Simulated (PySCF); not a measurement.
An unknown is described by computed data only.

Formula: C4H11P.

* Rotational structure: rotational constants A, B, C: 14.979, 1.310, 1.254 GHz [GFN2-xTB]
* UV, first state: lowest singlet excitation: 6.63 eV (187 nm, f = 0.052) [TDDFT wB97X-D/def2-SVPD]
* Polarisability: 76.5 au [wB97X-D/def2-SVPD]
* NMR, other nuclei: isotropic shieldings of nuclei other than C and H, by class: 473 (1 P) ppm [GIAO PBE0/pcSseg-1]
* Triplet: lowest triplet excitation (Tamm–Dancoff): 5.72 eV [TDA wB97X-D/def2-SVPD]
* 13C NMR: chemical shifts (computed TMS as zero) by class: 47.4 (1 C), 30.7 (1 C), 21.3 (1 C), 17.1 (1 C) ppm [GIAO PBE0/pcSseg-1]
* UV, strongest line: among the 8 lowest singlet transitions: S3 at 7.46 eV (166 nm, f = 0.182) [TDDFT wB97X-D/def2-SVPD]
* Dipole: 1.45 D [wB97X-D/def2-SVPD]

The electronic properties come from PySCF, for the isolated species, density fitting. Levels stand in brackets. The structure is a single GFN2-xTB conformer in the gas phase; no vibrational or solvent corrections. NMR values are class means; diastereotopic atoms form classes of their own.

Question: What is the compound? Reason from the data.

Answer: Numbering: `[CH3:1][CH2:2][CH2:3][CH2:4][PH2:5]`. 4 carbons fall into 4 classes; from least to most shielded: chain CH2 carbon [C3] (47.4 ppm), chain CH2 carbon [C2] (30.7 ppm), sp3 carbon bound to phosphorus [C4] (21.3 ppm), methyl carbon [C1] (17.1 ppm). The other shieldings belong to: 473 ppm, phosphine phosphorus [P5]. The optimised geometry has point group Cs and is an asymmetric top. Structure: `CCCCP`. Computed isomers that give other values at the same levels: `C=P(C)(C)C` (13C chemical shifts (computed TMS as zero) by class: 22.5 (3 C), -0.1 (1 C) ppm); `CCPCC` (13C chemical shifts (computed TMS as zero) by class: 23.2 (2 C), 14.5 (2 C) ppm); `CCP(C)C` (13C chemical shifts (computed TMS as zero) by class: 33.1 (1 C), 18.3 (2 C), 12.8 (1 C) ppm). The assignments are read from this structure; whether some other isomer fits the data as well wasn't checked.

The values belong to the conformer `[CH3:1][CH2:2][CH2:3][CH2:4][PH2:5]`: C1–C2–C3–C4 180°, C2–C3–C4–P5 180°, H–P5–C4–C3 -46°, H–P5–C4–C3 46°.

Wall time of the runs with 16 atoms in the input: PBE0/pcSseg-1 NMR shielding (4 runs), 11 to 45 s each; TDDFT wB97X-D/def2-SVPD, 31 s. They ran on one thread of Arm Neoverse V1 or Intel Xeon 6975P-C (where recorded). Each time covers all that its run computed. Some hosts were shared, so the times are rough.
